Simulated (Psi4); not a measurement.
# UPBE0/def2-TZVP run of BNH2Cl (SMILES N[B]Cl)

What is the energy change on altering one bond length of BNH2Cl at UPBE0/def2-TZVP? 

The results are computed with Psi4 1.11.

## (1) The molecule

BNH2Cl: 5 atoms, total charge 0, spin state doublet. SMILES: `N[B]Cl`. The coordinates come from a PBE0-D4/def2-TZVP relaxation. This is one conformer, not always the lowest.

Bond lengths: N1–B2 1.376 Å, B2–Cl3 1.746 Å, N1–H4 1.005 Å, N1–H5 1.010 Å. Angles: N1–B2–Cl3 124.3°, B2–N1–H4 122.3°, B2–N1–H5 123.4°, H4–N1–H5 114.3°.

## (2) Energy and gradient at UPBE0/def2-TZVP

The input, job.inp:

```
memory 1.6 GB

molecule mol {
  0 2
  N
  B 1 R2
  Cl 2 R3 1 A3
  H 1 R4 2 A4 3 D4
  H 1 R5 4 A5 2 D5

  R2 = 1.376407
  R3 = 1.745904
  A3 = 124.34686
  R4 = 1.005235
  A4 = 122.25328
  D4 = 179.98145
  R5 = 1.010444
  A5 = 114.34434
  D5 = 179.99344
  symmetry c1
}

set basis def2-TZVP
set reference uks
set puream true
set e_convergence 1e-09
set d_convergence 1e-08
set scf_type pk
set dft_radial_points 99
set dft_spherical_points 590
set maxiter 200

result, w = gradient('pbe0', return_wfn=True)
oeprop(w, 'LOWDIN_CHARGES', 'MULLIKEN_CHARGES', 'QUADRUPOLE')
print_variables()
```

Started as:

```bash
psi4 -n 1 job.inp job.out
```

job.out, cut to the lines that bear on the results:

```text
[...]
  Running in c1 symmetry.
[...]
  Nuclear repulsion =   77.618070041028588
[...]
  Multiplicity = 2
[...]
  Nalpha       = 16
  Nbeta        = 15
[...]
    Number of basis functions: 111
[...]
   @UKS iter   1:  -540.54062245791931   -1.50792e-01   7.40423e-03 ADIIS/DIIS
[...]
   @UKS iter  13:  -540.81449433923535   -9.32232e-12   4.38333e-09 DIIS
[...]
   @S^2 Observed:                7.537169470E-01
[...]
    Orbital Energies [Eh]
    ---------------------
    Alpha Occupied:
       1A   -101.699838     2A    -14.401766     3A     -9.527157
       4A     -7.259205     5A     -7.254223     6A     -7.253912
       7A     -6.840506     8A     -0.921807     9A     -0.853870
      10A     -0.556980    11A     -0.548549    12A     -0.447872
      13A     -0.376097    14A     -0.354660    15A     -0.315839
      16A     -0.216321
    Alpha Virtual:
      17A      0.000298    18A      0.033130    19A      0.075528
      20A      0.093582    21A      0.109595    22A      0.138732
      23A      0.145351    24A      0.183387    25A      0.263351
[...]
  @UKS Final Energy:  -540.81449433923535
   => Energetics <=
    Nuclear Repulsion Energy =             77.6180700410285880
    One-Electron Energy =                -898.1860135347554888
    Two-Electron Energy =                 309.8071852072766319
    DFT Exchange-Correlation Energy =     -30.0537360527849948
    Empirical Dispersion Energy =           0.0000000000000000
    VV10 Nonlocal Energy =                  0.0000000000000000
    Total Energy =                       -540.8144943392353525
[...]
  -Total Gradient:
     Atom            X                  Y                   Z
    ------   -----------------  -----------------  -----------------
       1        0.000000051428    -0.000000433557     0.000178391074
       2        0.000007222031     0.000016503621    -0.000076205588
       3       -0.000004761665     0.000072894584    -0.000116137719
       4       -0.000005304327    -0.000020869560     0.000049814041
       5        0.000002798389    -0.000064069887    -0.000036703837
[...]
 Multipole Moments:
 ------------------------------------------------------------------------------------
     Multipole            Electronic (a.u.)      Nuclear  (a.u.)        Total (a.u.)
 ------------------------------------------------------------------------------------
 L = 1.  Multiply by 2.5417464519 to convert [e a0] to [Debye]
 Dipole X            :          0.0000658           -0.0001008           -0.0000350
 Dipole Y            :         -1.1975861            1.3281454            0.1305594
 Dipole Z            :          3.4583290           -4.5033510           -1.0450220
 Magnitude           :                                                    1.0531461
 L = 2.  Multiply by 1.3450342976 to convert [e a0^2] to [Debye ang]
 Quadrupole XX       :        -19.3486209            0.0000004          -19.3486206
 Quadrupole XY       :          0.0010415           -0.0016485           -0.0006071
[...]
  Mulliken Charges: (a.u.)
   Center  Symbol    Alpha    Beta     Spin     Total
       1     N     3.66742  3.73721 -0.06979 -0.40463
       2     B     2.95428  1.98766  0.96662  0.05807
       3    CL     8.60683  8.55091  0.05591 -0.15774
       4     H     0.36604  0.36980 -0.00376  0.26416
       5     H     0.40544  0.35442  0.05101  0.24014
   Total alpha = 16.00000, Total beta = 15.00000, Total charge = -0.00000
  Lowdin Charges: (a.u.)
   Center  Symbol    Alpha    Beta     Spin     Total
       1     N     3.50434  3.46707  0.03727  0.02858
[...]
```

It took 24 s on 1 thread of Intel Xeon 6975P-C (Granite Rapids), shared host; peak memory 0.63 GiB.

## (3) The distorted shape: the energy at UPBE0/def2-TZVP

The input, bclh2n.in:

```
memory 1.6 GB

molecule geom {
  0 2
  N     -0.404675     0.699090    -0.545010
  B     -0.098400    -0.544600     0.704400
  Cl     1.343200    -1.526200     0.784600
  H     -1.247375     1.246890    -0.561410
  H      0.245125     0.912090    -1.288910
  symmetry c1
}

set reference uks
set puream true
set e_convergence 1e-09
set d_convergence 1e-08
set scf_type pk
set dft_radial_points 99
set dft_spherical_points 590
set maxiter 200

E, wfn = energy('pbe0/def2-TZVP', return_wfn=True)
oeprop(wfn, 'QUADRUPOLE', 'DIPOLE', 'WIBERG_LOWDIN_INDICES')
print_variables()
```

Started as:

```bash
psi4 -i bclh2n.in -o bclh2n.out -n 1
```

bclh2n.out, cut to the lines that bear on the results:

```text
[...]
  Running in c1 symmetry.
[...]
  Nuclear repulsion =   70.941854707515589
[...]
  Multiplicity = 2
[...]
  Nalpha       = 16
  Nbeta        = 15
[...]
    Number of basis functions: 111
[...]
   @UKS iter   1:  -540.46745642949588   -3.48488e-01   7.29813e-03 DIIS/ADIIS
[...]
   @UKS iter  14:  -540.74520776850898   -2.91038e-11   9.76788e-09 DIIS
[...]
   @S^2 Observed:                7.555919237E-01
[...]
  @UKS Final Energy:  -540.74520776850898
   => Energetics <=
    Nuclear Repulsion Energy =             70.9418547075155885
    One-Electron Energy =                -884.6528259850072118
    Two-Electron Energy =                 302.9058180169093930
    DFT Exchange-Correlation Energy =     -29.9400545079267637
    Empirical Dispersion Energy =           0.0000000000000000
    VV10 Nonlocal Energy =                  0.0000000000000000
    Total Energy =                       -540.7452077685089762
[...]
 Multipole Moments:
 ------------------------------------------------------------------------------------
     Multipole            Electronic (a.u.)      Nuclear  (a.u.)        Total (a.u.)
 ------------------------------------------------------------------------------------
 L = 1.  Multiply by 2.5417464519 to convert [e a0] to [Debye]
 Dipole X            :          2.0651912           -2.0760367           -0.0108454
 Dipole Y            :         -3.6844033            3.9406944            0.2562912
 Dipole Z            :          2.8272417           -3.1242602           -0.2970185
 Magnitude           :                                                    0.3924573
 L = 2.  Multiply by 1.3450342976 to convert [e a0^2] to [Debye ang]
 Quadrupole XX       :        -98.1292262           80.2478562          -17.8813701
 Quadrupole XY       :         88.0687039          -89.5015580           -1.4328541
[...]
```

Run time: 19 s. Hardware: 1 thread of Intel Xeon 6975P-C (Granite Rapids), shared host; peak memory 0.62 GiB.

## (4) Summary of results

At UPBE0/def2-TZVP:

| quantity | value |
| --- | --- |
| first shape: total energy | -540.81449 Eh |
| first shape: dipole moment | 2.68 D |
| first shape: HOMO energy (highest over α and β) | -5.89 eV |
| first shape: LUMO energy (lowest over α and β) | -1.31 eV |
| first shape: ⟨S²⟩ | 0.754 |
| first shape: largest force on an atom | 0.009 eV/Å |
| distorted shape: total energy | -540.74521 Eh |
| distorted shape: dipole moment | 1.00 D |
| distorted shape: HOMO energy (highest over α and β) | -6.71 eV |
| distorted shape: LUMO energy (lowest over α and β) | -2.08 eV |
| distorted shape: ⟨S²⟩ | 0.756 |
| energy change with the N1–B2 bond stretched from 1.376 to 1.789 Å | 1.885 eV |

With the N1–B2 bond stretched from 1.376 to 1.789 Å the energy rises by 1.89 eV (43 kcal/mol). Mulliken charges (first shape) run from -0.40 on N1 to +0.26 on H4; they depend strongly on the basis.
